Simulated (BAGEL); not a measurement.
**C6H12 (4-methyl-1-pentene) at PBE0/6-31G(d) (density fitting with cc-pvqz-jkfit, spherical functions)**

Aim: the energy change on altering one bond length of C6H12 (4-methyl-1-pentene) at PBE0/6-31G* (density fitting with cc-pvqz-jkfit, spherical functions), from 2 runs. 

The calculation is run with BAGEL 1.2.2.

## 1. The molecule

C6H12 has 18 atoms, charge 0, and is taken as a singlet. As SMILES, `C=CCC(C)C`. The shape is that of a PBE0-D4/def2-TZVP optimisation. This is one conformer, not always the lowest.

Some bond lengths: C1–C2 1.326 Å, C2–C3 1.492 Å, C3–C4 1.537 Å, C4–C5 1.522 Å, C4–C6 1.521 Å, C1–H7 1.086 Å, C1–H8 1.084 Å, C2–H9 1.088 Å, C3–H10 1.097 Å, C3–H11 1.095 Å, C4–H12 1.097 Å, C5–H13 1.093 Å, C5–H14 1.094 Å, C5–H15 1.093 Å, C6–H16 1.093 Å, C6–H17 1.093 Å. Some angles: C1–C2–C3 124.9°, C2–C3–C4 114.6°, C3–C4–C5 112.2°, C3–C4–C6 111.5°, C5–C4–C6 111.1°, C1–C2–H9 118.5°, C3–C2–H9 116.6°, C2–C1–H7 121.3°, C2–C1–H8 121.7°, C2–C3–H10 108.9°.

## 2. A single-point energy at PBE0/6-31G(d) (density fitting with cc-pvqz-jkfit, spherical functions)

Input file calc.json:

```json
{ "bagel" : [

{
  "title" : "molecule",
  "basis" : "6-31gs.json",
  "df_basis" : "cc-pvqz-jkfit",
  "angstrom" : true,
  "geometry" : [
    { "atom" : "C", "xyz" : [   -0.598400,    0.083620,    2.505530 ] },
    { "atom" : "C", "xyz" : [    0.304460,   -0.007190,    1.538850 ] },
    { "atom" : "C", "xyz" : [    0.262040,   -0.993910,    0.419860 ] },
    { "atom" : "C", "xyz" : [    0.104050,   -0.372110,   -0.976910 ] },
    { "atom" : "C", "xyz" : [    1.264560,    0.546320,   -1.333350 ] },
    { "atom" : "C", "xyz" : [   -1.228550,    0.346760,   -1.120500 ] },
    { "atom" : "H", "xyz" : [   -1.455280,   -0.582660,    2.542650 ] },
    { "atom" : "H", "xyz" : [   -0.514230,    0.820320,    3.296260 ] },
    { "atom" : "H", "xyz" : [    1.147120,    0.681370,    1.548820 ] },
    { "atom" : "H", "xyz" : [    1.189020,   -1.581000,    0.429080 ] },
    { "atom" : "H", "xyz" : [   -0.559950,   -1.696410,    0.592100 ] },
    { "atom" : "H", "xyz" : [    0.114000,   -1.209600,   -1.685410 ] },
    { "atom" : "H", "xyz" : [    1.275490,    1.437960,   -0.700570 ] },
    { "atom" : "H", "xyz" : [    2.226990,    0.040120,   -1.217930 ] },
    { "atom" : "H", "xyz" : [    1.186800,    0.884930,   -2.369440 ] },
    { "atom" : "H", "xyz" : [   -1.295770,    1.188000,   -0.425420 ] },
    { "atom" : "H", "xyz" : [   -2.066780,   -0.322850,   -0.909900 ] },
    { "atom" : "H", "xyz" : [   -1.355550,    0.736340,   -2.133740 ] }
  ]
},
{ "title" : "ks", "xc_func" : "pbe0" },
{ "title" : "print", "file" : "orbitals.molden", "orbitals" : true }

]}
```

The basis set 6-31G* is read from a file made from the Basis Set Exchange's data (not shown).

Command:

```
$ BAGEL_NUM_THREADS=1 BAGEL calc.json > calc.out
```

Standard output:

```text
* using 1 threads per process

  ===============================================================
  ===============================================================

  *** Geometry ***

  { "atom" : "C", "xyz" : [     -1.130812,      0.158019,      4.734765 ] },
  { "atom" : "C", "xyz" : [      0.575346,     -0.013587,      2.908005 ] },
  { "atom" : "C", "xyz" : [      0.495184,     -1.878218,      0.793420 ] },
  { "atom" : "C", "xyz" : [      0.196626,     -0.703186,     -1.846092 ] },
  { "atom" : "C", "xyz" : [      2.389672,      1.032395,     -2.519666 ] },
  { "atom" : "C", "xyz" : [     -2.321623,      0.655281,     -2.117438 ] },
[... 10 lines of this table left out ...]
  { "atom" : "H", "xyz" : [     -3.905648,     -0.610098,     -1.719462 ] },
  { "atom" : "H", "xyz" : [     -2.561618,      1.391481,     -4.032184 ] },

  Number of auxiliary basis functions:     1248

  Since a DF basis is specified, we compute 2- and 3-index integrals:
    o Being stored without compression. Storage requirement is 0.116 GB

  Number of basis functions:      108
  Number of electrons      :       48

    * METHOD: MOLECULE                             1.84

  *** Kohn-Sham DFT ***

    * Removing 38930 points whose weight is below 1.00e-10
    * Grid points: 229378

  === Nuclear Repulsion ===
   241.5165375273

       - DIIS with orbital gradients will be used.

  === KS iteration (pbe0 / 6-31gs.json) ===
      0       -181.15793317          0.15753445           0.95
      1       -156.06416175          0.13015808           0.95
      2       -160.51012944          0.20667236           0.96
      3       -213.96621805          0.11688286           0.95
      4       -217.84800231          0.09425115           0.97
      5       -230.69769252          0.07256599           0.97
[... 12 lines of this table left out ...]
     18       -235.54227049          0.00000001           0.95
     19       -235.54227049          0.00000001           0.95
    * SCF iteration converged.

    * Permanent dipole moment:
           (   -0.059613,     0.037341,     0.113804) a.u.

    * METHOD: KS                                  20.88

    * METHOD: PRINT                                0.01

  ===============================================================
```

It took 23 s on 1 thread of Intel Xeon 6975P-C (Granite Rapids), shared host; peak memory 1.1 GiB.

## 3. The distorted shape at the same level

Input file dft.json:

```json
{ "bagel" : [

{
  "title" : "molecule",
  "basis" : "6-31gs.json",
  "df_basis" : "cc-pvqz-jkfit",
  "angstrom" : true,
  "geometry" : [
    { "atom" : "C", "xyz" : [      -0.574704,      -0.009641,       2.715025 ] },
    { "atom" : "C", "xyz" : [       0.328156,      -0.100451,       1.748345 ] },
    { "atom" : "C", "xyz" : [       0.285736,      -1.087171,       0.629355 ] },
    { "atom" : "C", "xyz" : [       0.104050,      -0.372110,      -0.976910 ] },
    { "atom" : "C", "xyz" : [       1.264560,       0.546320,      -1.333350 ] },
    { "atom" : "C", "xyz" : [      -1.228550,       0.346760,      -1.120500 ] },
    { "atom" : "H", "xyz" : [      -1.431584,      -0.675921,       2.752145 ] },
    { "atom" : "H", "xyz" : [      -0.490534,       0.727059,       3.505755 ] },
    { "atom" : "H", "xyz" : [       1.170816,       0.588109,       1.758315 ] },
    { "atom" : "H", "xyz" : [       1.212716,      -1.674261,       0.638575 ] },
    { "atom" : "H", "xyz" : [      -0.536254,      -1.789671,       0.801595 ] },
    { "atom" : "H", "xyz" : [       0.114000,      -1.209600,      -1.685410 ] },
    { "atom" : "H", "xyz" : [       1.275490,       1.437960,      -0.700570 ] },
    { "atom" : "H", "xyz" : [       2.226990,       0.040120,      -1.217930 ] },
    { "atom" : "H", "xyz" : [       1.186800,       0.884930,      -2.369440 ] },
    { "atom" : "H", "xyz" : [      -1.295770,       1.188000,      -0.425420 ] },
    { "atom" : "H", "xyz" : [      -2.066780,      -0.322850,      -0.909900 ] },
    { "atom" : "H", "xyz" : [      -1.355550,       0.736340,      -2.133740 ] }
  ]
},

{ "title" : "ks", "xc_func" : "pbe0" },

{ "title" : "print", "file" : "orbitals.molden", "orbitals" : true }

]}
```

The basis set 6-31G* is read from a file made from the Basis Set Exchange's data (not shown).

Command:

```
$ BAGEL_NUM_THREADS=1 BAGEL dft.json > dft.out
```

Standard output:

```text
* using 1 threads per process

  ===============================================================
  ===============================================================

  *** Geometry ***

  { "atom" : "C", "xyz" : [     -1.086033,     -0.018219,      5.130654 ] },
  { "atom" : "C", "xyz" : [      0.620125,     -0.189825,      3.303893 ] },
  { "atom" : "C", "xyz" : [      0.539963,     -2.054455,      1.189309 ] },
  { "atom" : "C", "xyz" : [      0.196626,     -0.703186,     -1.846092 ] },
  { "atom" : "C", "xyz" : [      2.389672,      1.032395,     -2.519666 ] },
  { "atom" : "C", "xyz" : [     -2.321623,      0.655281,     -2.117438 ] },
[... 10 lines of this table left out ...]
  { "atom" : "H", "xyz" : [     -3.905648,     -0.610098,     -1.719462 ] },
  { "atom" : "H", "xyz" : [     -2.561618,      1.391481,     -4.032184 ] },

  Number of auxiliary basis functions:     1248

  Since a DF basis is specified, we compute 2- and 3-index integrals:
    o Being stored without compression. Storage requirement is 0.116 GB

  Number of basis functions:      108
  Number of electrons      :       48

    * METHOD: MOLECULE                             1.84

  *** Kohn-Sham DFT ***

    * Removing 38149 points whose weight is below 1.00e-10
    * Grid points: 230159

  === Nuclear Repulsion ===
   234.5979426270

       - DIIS with orbital gradients will be used.

  === KS iteration (pbe0 / 6-31gs.json) ===
      0       -184.01354641          0.14851175           0.94
      1       -157.67613676          0.12874053           0.95
      2       -165.97845595          0.19574926           0.97
      3       -215.84043696          0.10823706           0.95
      4       -216.59571568          0.10340694           0.97
      5       -231.46627818          0.05632309           0.99
[... 12 lines of this table left out ...]
     18       -235.52500409          0.00000002           0.99
     19       -235.52500409          0.00000000           0.99
    * SCF iteration converged.

    * Permanent dipole moment:
           (   -0.053260,     0.015798,     0.148737) a.u.

    * METHOD: KS                                  21.37

    * METHOD: PRINT                                0.01

  ===============================================================
```

Wall time 23 s (1 thread of Intel Xeon 6975P-C (Granite Rapids), shared host); peak memory 1.1 GiB.

## 4. Summary of results

Level: PBE0/6-31G* (density fitting with cc-pvqz-jkfit, spherical functions).

| quantity | value |
| --- | --- |
| first shape: total energy | -235.54227 Eh |
| first shape: dipole moment | 0.34 D |
| first shape: HOMO energy | -7.07 eV |
| first shape: LUMO energy | 0.88 eV |
| first shape: HOMO–LUMO gap | 7.95 eV |
| distorted shape: total energy | -235.52500 Eh |
| distorted shape: dipole moment | 0.40 D |
| distorted shape: HOMO energy | -6.90 eV |
| distorted shape: LUMO energy | 0.79 eV |
| distorted shape: HOMO–LUMO gap | 7.69 eV |
| energy change with the C3–C4 bond stretched from 1.537 to 1.768 Å | 0.470 eV |

**Reading.** With the C3–C4 bond stretched from 1.537 to 1.768 Å the energy rises by 0.47 eV (45.3 kJ/mol). The first shape isn't relaxed at this level, so the change isn't measured from a minimum.
